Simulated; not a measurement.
H3NSi, SMILES N[SiH], a test of scalar relativity

With the Python package of the program (0.2.0).

The cells in order, each with its output:

```python
import dft as az
import numpy as np
```

```python
geometry_ang = [
    ("N", [-0.2074, -0.6667, 0.4289]),
    ("Si", [0.4737, 0.9001, 0.5943]),
    ("H", [0.2725, -1.2105, -0.2086]),
    ("H", [-1.0805, -0.5159, -0.0567]),
    ("H", [0.5916, 1.4193, -0.7993]),
]
h3nsi = az.Crystal.molecule()
for symbol, xyz in geometry_ang:
    h3nsi = h3nsi.atom(symbol, xyz)
```

```python
base = h3nsi.calculation().functional("hf").forces()
# a set contracted for a scalar-relativistic Hamiltonian goes with the relativistic run
sets = {"none": "cc-pVTZ", "scalar": "cc-pVTZ-DK"}
found = {kind: base.basis(gaussian=basis).pseudopotentials(relativity=kind).run(threads=1, backend="cpu").report for kind, basis in sets.items()}
for kind, each in found.items():
    dipole = 4.803205 * np.linalg.norm(each["charge_distribution"]["dipole_moment_e_ang"])
    print(f"{kind:7s} E = {each['free_energy_ev']:.4f} eV  dipole {dipole:.3f} D  largest force component {np.abs(each['forces_ev_ang']).max():.4f} eV/A")
print(f"relativity lowers the total energy by {found['none']['free_energy_ev'] - found['scalar']['free_energy_ev']:.3f} eV")
```

    none    E = -9390.7527 eV  dipole 2.195 D  largest force component 1.5556 eV/A
    scalar  E = -9407.9246 eV  dipole 2.174 D  largest force component 1.5548 eV/A
    relativity lowers the total energy by 17.172 eV

The total moves by -17.2 eV, nearly all in the cores, and the dipole from 2.19 to 2.17 D.

Total energies depend on the basis set; only differences at equal settings carry meaning. The geometry is a force-field or estimated start, not a minimum of this method. The basis set changes with the Hamiltonian (a set recontracted for scalar relativity), and most of the change in the total lies in the cores. Finished in 2.4 s on 1 thread of Arm Neoverse V1, on a shared host, peak memory 0.22 GiB.
